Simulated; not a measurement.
**C5H6: trial inputs and their diagnosis**

Aim: try 3 inputs for C5H6 as typed, read how each ends, and find what has to change.

Program: an electronic-structure code, Gaussian basis. Level of theory: the settings change from run to run. These are calculated values, not measurements.

**1. The geometry**

The geometry comes from an earlier relaxation with PBE0-D4 in a triple-zeta def2 set; it is a stationary point, not always the lowest conformer.

11 atoms, charge 0, spin multiplicity 1.

Atoms are counted from 1 here; the program's logs count them from 0.

Bond lengths: C1–C2 1.333 Å, C1–H6 1.084 Å, C1–H7 1.083 Å, C2–C3 1.428 Å, C2–H8 1.087 Å, C3–C4 1.295 Å, C3–C5 1.497 Å, C4–C5 1.496 Å, C4–H9 1.076 Å, C5–H10 1.091 Å, C5–H11 1.091 Å. Angles: C2–C1–H6 120.7°, C2–C1–H7 121.5°, H6–C1–H7 117.7°, C1–C2–C3 122.6°, C1–C2–H8 120.4°, C3–C2–H8 117.0°, C2–C3–C4 151.9°, C2–C3–C5 143.9°, C4–C3–C5 64.3°, C3–C4–C5 64.4°, C3–C4–H9 150.2°, C5–C4–H9 145.4°, C3–C5–C4 51.3°, C3–C5–H10 119.5°, C3–C5–H11 119.5°, C4–C5–H10 119.6°, C4–C5–H11 119.7°, H10–C5–H11 113.6°.

**2. Try 1**

File in.yaml:

```yaml
crystal:
  periodic: [false, false, false]
  atoms:
    - {symbol: C, position_ang: [0.215516, 0.652217, -1.835705]}
    - {symbol: C, position_ang: [-0.669930, 0.118174, -0.993983]}
    - {symbol: C, position_ang: [-0.342556, -0.222127, 0.353845]}
    - {symbol: C, position_ang: [-0.651902, -0.692283, 1.520633]}
    - {symbol: C, position_ang: [0.760223, -0.224425, 1.366801]}
    - {symbol: H, position_ang: [1.233266, 0.849649, -1.517913]}
    - {symbol: H, position_ang: [-0.052088, 0.903354, -2.854654]}
    - {symbol: H, position_ang: [-1.688559, -0.077254, -1.318417]}
    - {symbol: H, position_ang: [-1.374249, -1.124074, 2.191856]}
    - {symbol: H, position_ang: [1.070338, 0.716187, 1.825422]}
    - {symbol: H, position_ang: [1.565442, -0.956417, 1.282714]}
basis:
  gaussian: {orbitals: pcseg-2}
magnetization: {spin_polarized: true, initial_magnetization: 2}
hamiltonian: {xc: {name: BHLYP}, dispersion: d4}
accuracy: high
outputs: {forces: true}
```

Launch:

```bash
$ dft run in.yaml --threads 2 --pin off --events-out ev --progress --plain --max-ram 4352MiB
```

Output:

```text
Error: YAML parse error: error: line 20 column 1: unknown field `outputs`, expected one of crystal, accuracy, basis, kpoints, hamiltonian, magnetization, projection, total_charge, correlation, batch, efield, external_charges, scf, relax, neb, saddle, md, ramp, phonons, dielectric, real_time, elastic, magnetic_configurations, gw, evaluate, workflow, output, checkpoint, execution
  --> <input>:20:1
   |
18 | hamiltonian: {xc: {name: BHLYP}, dispersion: d4}
19 | accuracy: high
20 | outputs: {forces: true}
   | ^ unknown field `outputs`, expected one of crystal, accuracy, basis, kpoints, hamiltonian, magnetization, projection, total_charge, correlation, batch, efield, external_charges, scf, relax, neb, saddle, md, ramp, phonons, dielectric, real_time, elastic, magnetic_configurations, gw, evaluate, workflow, output, checkpoint, execution
```

Run time: 0.05 s. Hardware: 2 threads of Intel Xeon 6975P-C, shared host.

**Diagnosis.** The program refused the input. The input holds a key that doesn't belong there. It also asks for charge 0 and multiplicity 3, another species or state than the molecule above. Cure: remove the key, or spell it as the input reference has it, and set charge and spin to those of the species named.

**3. Try 2**

File in.yaml:

```yaml
crystal:
  periodic: [false, false, false]
  atoms:
    - {symbol: C, position_ang: [0.232423, 0.649970, -1.790109]}
    - {symbol: C, position_ang: [-0.670082, 0.154943, -1.006577]}
    - {symbol: C, position_ang: [-0.317818, -0.230628, 0.392106]}
    - {symbol: C, position_ang: [0.757698, -0.162325, 1.368349]}
    - {symbol: C, position_ang: [0.757698, -0.162325, 1.368349]}
    - {symbol: H, position_ang: [1.219031, 0.896850, -1.526032]}
    - {symbol: H, position_ang: [-0.058104, 0.864998, -2.812908]}
    - {symbol: H, position_ang: [-1.640037, -0.083660, -1.367108]}
    - {symbol: H, position_ang: [-1.384733, -1.119671, 2.185283]}
    - {symbol: H, position_ang: [1.090551, 0.728908, 1.852696]}
    - {symbol: H, position_ang: [1.551172, -0.991934, 1.307372]}
basis:
  gaussian: {orbitals: def2-SVP, fitting: {mean_field: cc-pVTZ-jkfit}}
hamiltonian: {xc: {name: PBE}}
```

Same command.

Output:

```text
Error: two nuclei lie on one point
```

Wall time 0.05 s (2 threads of Intel Xeon 6975P-C, shared host).

Diagnosis: Refused before any calculation. One atom was put on top of another. The shortest distance is 0.00 Å (C4–C5), against 1.08 Å in the relaxed molecule. Its coordinates are also moved off the relaxed structure. To mend it, restore the atom's position.

**4. Try 3**

File in.yaml:

```yaml
crystal:
  periodic: [true, true, true]
  atoms:
    - {symbol: C, position_ang: [0.215516, 0.652217, -1.835705]}
    - {symbol: C, position_ang: [-0.669930, 0.118174, -0.993983]}
    - {symbol: C, position_ang: [-0.342556, -0.222127, 0.353845]}
    - {symbol: C, position_ang: [-0.651902, -0.692283, 1.520633]}
    - {symbol: C, position_ang: [0.760223, -0.224425, 1.366801]}
    - {symbol: H, position_ang: [1.233266, 0.849649, -1.517913]}
    - {symbol: H, position_ang: [-0.052088, 0.903354, -2.854654]}
    - {symbol: H, position_ang: [-1.688559, -0.077254, -1.318417]}
    - {symbol: H, position_ang: [-1.374249, -1.124074, 2.191856]}
    - {symbol: H, position_ang: [1.070338, 0.716187, 1.825422]}
    - {symbol: H, position_ang: [1.565442, -0.956417, 1.282714]}
basis:
  gaussian: {orbitals: ANO-RCC-VTZP, fitting: {mean_field: def2-universal-jkfit}}
total_charge: -1
magnetization: {spin_polarized: true, initial_magnetization: 1}
hamiltonian: {xc: {name: PBE0-DH}}
output: {forces: true}
```

Launched as before.

Output:

```text
Error: YAML parse error: error: line 2 column 3: crystal: missing field `lattice` (a structure is typed as `lattice` and `atoms`, a molecule's as `atoms` in Å alone, or read from a run's directory, `checkpoint`)
 --> <input>:2:3
  |
1 | crystal:
2 |   periodic: [true, true, true]
  |   ^ crystal: missing field `lattice` (a structure is typed as `lattice` and `atoms`, a molecule's as `atoms` in Å alone, or read from a run's directory, `checkpoint`)
3 |   atoms:
4 |     - {symbol: C, position_ang: [0.215516, 0.652217, -1.835705]}
  |
```

Wall time 0.05 s (2 threads of Intel Xeon 6975P-C, shared host).

What is wrong: Refused before any calculation. The molecule is marked periodic without a cell. It also asks for charge -1 and multiplicity 2, another species or state than the molecule above. To mend it, set periodic to false, or give a lattice, and set charge and spin to those of the species named.

**5. How the tries ended**

```tsv
try	level	ended	cause	time
1	BHLYP/pcseg-2	refused	the input holds a key that doesn't belong there	0.05 s
2	PBE/def2-SVP	refused	one atom was put on top of another	0.05 s
3	PBE0-DH/ANO-RCC-VTZP	refused	the molecule is marked periodic without a cell	0.05 s
```

**Reading.** 3 refused. A refusal costs next to no computing time.
